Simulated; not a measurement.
The input, for the program:

```yaml
crystal:
  periodic: [false, false, false]
  atoms:
    - {symbol: N, position_ang: [0.084376, 0.005225, 1.710498]}
    - {symbol: Ge, position_ang: [-0.080498, 0.013599, 0.006591]}
    - {symbol: N, position_ang: [-0.003878, -0.018825, -1.717089]}
basis:
  gaussian: {orbitals: def2-SVP}
magnetization: {spin_polarized: false, initial_magnetization: 8}
hamiltonian: {xc: {name: B3LYP}}
correlation: {method: ccsd, electrons: outside_noble_gas}
```

```sh
$ dft run in.yaml --threads 1 --pin off --events-out ev --progress --plain --max-ram 2393MiB
```

(1) How does this run end?

Results:

(1) Converged. The settings were drawn as a stress test.
```
596 factors; integrals over basis functions are off by at most 9.6e-4 eV
mean field evaluation 1: about -59471.3377 eV, gradient 1.3e1 eV
mean field evaluation 2: about -59471.4076 eV, gradient 1.2e1 eV
mean field evaluation 4: about -59471.6543 eV, gradient 1.7e0 eV
mean field evaluation 8: about -59471.6635 eV, gradient 2.9e-2 eV
mean field evaluation 16: about -59471.6635 eV, gradient 4.7e-6 eV
mean field -59471.66353220 eV, -2185.5433234670 hartree, gradient 5.3e-6 eV, S^2 20.000000; 0 other end points of the search recorded, 0 dependent functions left out
mean field evaluation 32: about -59414.4041 eV, gradient 2.2e0 eV
16 core orbitals not correlated: weight in the atoms' cores, before any rotation towards them, 0.979 or more for the frozen orbitals, at most 0.018 for the correlated occupied ones
reference -59413.51259149 eV, -2183.4063158121 hartree; 11, 3 occupied and 33, 41 virtual orbitals, 596 factors
second order -6.38843569 eV of doubles, -0.45221698 eV of singles
cycle   1  -7.09359133 eV  change    -1.3e0 eV  update   6.9e-2
cycle   2  -7.59328589 eV  change   -5.0e-1 eV  update   2.7e-2
cycle   3  -7.60750837 eV  change   -1.4e-2 eV  update   7.6e-3
cycle   4  -7.61282434 eV  change   -5.3e-3 eV  update   2.5e-3
cycle   5  -7.61258600 eV  change    2.4e-4 eV  update   1.1e-3
cycle   6  -7.61272844 eV  change   -1.4e-4 eV  update   4.8e-4
cycle   7  -7.61300427 eV  change   -2.8e-4 eV  update   2.1e-4
cycle   8  -7.61276885 eV  change    2.4e-4 eV  update   1.2e-4
cycle   9  -7.61289865 eV  change   -1.3e-4 eV  update   7.7e-5
cycle  10  -7.61286034 eV  change    3.8e-5 eV  update   4.4e-5
cycle  11  -7.61286395 eV  change   -3.6e-6 eV  update   2.1e-5
cycle  12  -7.61285583 eV  change    8.1e-6 eV  update   7.8e-6
cycle  13  -7.61286107 eV  change   -5.2e-6 eV  update   3.2e-6
WARN: these amplitudes may be one of several solutions (largest doubles amplitude 0.06, level shift 6.53 eV)
Total energy: -59421.12545257 eV, -2183.6860832964 hartree
```

Time and hardware: the CCSD/def2-SVP run behind this (3 atoms in its input) took 4.7 s of wall time on one thread of Arm Neoverse V1. The host was shared, and the program was a development build.
